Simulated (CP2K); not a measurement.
# C4H6Cl− (SMILES Cl[CH-]C1CC1) at GFN2-xTB

Aim: the energy difference between two shapes of C4H6Cl− at GFN2-xTB, from 2 runs. 

The results are computed with CP2K 2026.2.

4 further runs of the same task are left out: 2 that didn't finish, 2 set aside as unsound or not needed.

### Step 1. The structure to begin with

C4H6Cl−: 11 atoms, total charge -1, spin state singlet. As SMILES, `Cl[CH-]C1CC1`. Geometry: relaxed at GFN2-xTB. This is one conformer, not always the lowest.

Bond lengths: Cl1–C2 1.864 Å, C2–C3 1.496 Å, C3–C4 1.521 Å, C3–C5 1.498 Å, C4–C5 1.507 Å, C2–H6 1.121 Å, C3–H7 1.095 Å, C4–H8 1.086 Å, C4–H9 1.081 Å, C5–H10 1.086 Å, C5–H11 1.081 Å. Some angles: Cl1–C2–C3 108.1°, C2–C3–C4 128.9°, C2–C3–C5 123.8°, C4–C3–C5 59.9°, C3–C4–C5 59.3°, C3–C5–C4 60.8°, Cl1–C2–H6 101.0°, C3–C2–H6 106.7°, C2–C3–H7 108.4°, C4–C3–H7 113.9°.

### Step 2. The energy at GFN2-xTB

Input file calc.inp:

```
&GLOBAL
  PROJECT_NAME calc
  RUN_TYPE ENERGY
  PRINT_LEVEL MEDIUM
&END

&FORCE_EVAL
  METHOD Quickstep
  &DFT
    CHARGE -1
    &QS
      METHOD XTB
      EPS_DEFAULT 1.0E-10
      &XTB
        GFN_TYPE TBLITE
        &TBLITE
          METHOD GFN2
        &END
        CHECK_ATOMIC_CHARGES F
      &END
    &END
    &POISSON
      PERIODIC NONE
      POISSON_SOLVER ANALYTIC
    &END
    &SCF
      SCF_GUESS ATOMIC
      EPS_SCF 1.0E-06
      MAX_SCF 150
      ADDED_MOS 8
      &DIAGONALIZATION
        ALGORITHM STANDARD
      &END
      &MIXING
        METHOD DIRECT_P_MIXING
        ALPHA 0.4
      &END
    &END
    &PRINT
      &MOMENTS
        PERIODIC F
        REFERENCE COM
        MAX_MOMENT 1
      &END
      &MO ON
        ENERGIES T
        OCCUPATION_NUMBERS T
        NDIGITS 6
        &EACH
          QS_SCF 0
        &END
        ADD_LAST NUMERIC
      &END
      &HIRSHFELD OFF
      &END
    &END
  &END
  &SUBSYS
    &CELL
      ABC 11.2 11.8 10.9
      PERIODIC NONE
    &END
    &COORD
      UNIT bohr
      Cl    -3.0632083     3.2975532    -1.1484999
      C      0.2678498     3.2424110    -0.0052912
      C      1.0307700     0.5423136     0.3421538
      C     -0.6048068    -1.7218429     1.0163703
      C      0.5540866    -1.4858350    -1.5734994
      H      0.0424999     4.0657647     1.9334355
      H      2.9143167     0.4990200     1.1957809
      H      0.1225676    -3.1691652     2.2774790
      H     -2.6224485    -1.4389131     1.1677752
      H      2.0646959    -2.7775950    -2.0838010
      H     -0.7062851    -1.0536924    -3.1218842
    &END
    &TOPOLOGY
      &CENTER_COORDINATES
      &END
    &END
  &END
&END
```

The run is started by

```sh
$ OMP_NUM_THREADS=1 cp2k.psmp calc.inp > calc.out
```

Standard output:

```text
CP2K| version string:                                       CP2K version 2026.2
[...]
 GLOBAL| Method name                                                        CP2K
[...]
 GLOBAL| Run type                                                         ENERGY
[...]
                             - Atoms:                                         11
[...]
                             - Spherical basis functions:                     31
[...]
 Number of electrons:                                                         30
[...]
  *** SCF run converged in    15 steps ***
[...]
  Fermi energy:                                                 0.03713834426228
[...]
 TB_DIPOLE| Moment [Debye]          0.49628994      -2.26406357      -0.44404026
 TB_DIPOLE| Derivative [a.u.]       0.00000000       0.00000000       0.00000000
[...]
 ENERGY| Total FORCE_EVAL ( QS ) energy [hartree]            -16.284154852956412
[...]
```

Run time: 0.26 s. Hardware: 1 thread of Arm Neoverse V1, shared host.

### Step 3. The distorted shape

Input file gas.inp:

```
&global
  project gas
  run_type ENERGY
  print_level MEDIUM
&end global
&force_eval
  method Quickstep
  &dft
    charge -1
    &qs
      method XTB
      eps_default 1.0E-10
      &xtb
        gfn_type TBLITE
        &tblite
          method GFN2
        &end tblite
        check_atomic_charges F
      &end xtb
    &end qs
    &poisson
      periodic NONE
      poisson_solver ANALYTIC
    &end poisson
    &scf
      scf_guess ATOMIC
      eps_scf 1.0E-06
      max_scf 150
      added_mos 8
      &diagonalization
        algorithm STANDARD
      &end diagonalization
      &mixing
        method DIRECT_P_MIXING
        alpha 0.4
      &end mixing
    &end scf
    &print
      &moments
        periodic F
        reference COM
        max_moment 1
      &end moments
      &mo ON
        energies T
        occupation_numbers T
        ndigits 6
        &each
          qs_scf 0
        &end each
        add_last NUMERIC
      &end mo
      &hirshfeld OFF
      &end hirshfeld
    &end print
  &end dft
  &subsys
    &cell
      abc 11.2 11.9 10.7
      periodic NONE
    &end cell
    &coord
      UNIT bohr
      Cl    -3.1098372     3.2723915    -1.0933861
      C      0.4388662     3.2858558     0.0475436
      C      1.0356002     0.4736221     0.4523683
      C     -0.6188759    -1.9043035     1.1274805
      C      0.6376749    -1.4026076    -1.6194291
      H      0.2524069     4.0865403     2.0105666
      H      2.9368177     0.5296298     1.1726374
      H      0.2609031    -3.3408676     2.1437582
      H     -2.6956338    -1.3911068     1.1702790
      H      2.1648154    -2.7964413    -2.0673415
      H     -0.7158358    -0.8554960    -3.0380598
    &end coord
    &topology
      &center_coordinates
      &end center_coordinates
    &end topology
  &end subsys
&end force_eval
```

The run is started by

```sh
$ OMP_NUM_THREADS=1 cp2k.psmp gas.inp > gas.out
```

Standard output:

```text
CP2K| version string:                                       CP2K version 2026.2
[...]
 GLOBAL| Method name                                                        CP2K
[...]
 GLOBAL| Run type                                                         ENERGY
[...]
                             - Atoms:                                         11
[...]
                             - Spherical basis functions:                     31
[...]
 Number of electrons:                                                         30
[...]
  *** SCF run converged in    16 steps ***
[...]
  Fermi energy:                                                -0.00124709222583
[...]
 TB_DIPOLE| Moment [Debye]          0.70578723      -2.49571057      -0.18432443
 TB_DIPOLE| Derivative [a.u.]       0.00000000       0.00000000       0.00000000
[...]
 ENERGY| Total FORCE_EVAL ( QS ) energy [hartree]            -16.264431729727651
[...]
```

Run time: 0.28 s. Hardware: 1 thread of Arm Neoverse V1, shared host.

### Step 4. Summary of results

Level: GFN2-xTB.

```
                              quantity         value
             first shape: total energy  -16.28415 Eh
              first shape: HOMO energy      -2.77 eV
              first shape: LUMO energy       1.91 eV
            first shape: HOMO–LUMO gap       4.68 eV
         distorted shape: total energy  -16.26443 Eh
          distorted shape: HOMO energy      -3.31 eV
          distorted shape: LUMO energy       0.86 eV
        distorted shape: HOMO–LUMO gap       4.17 eV
energy change with the atoms displaced      0.537 eV
```

**Reading.** With the atoms displaced the energy rises by 0.54 eV (12.4 kcal/mol). 
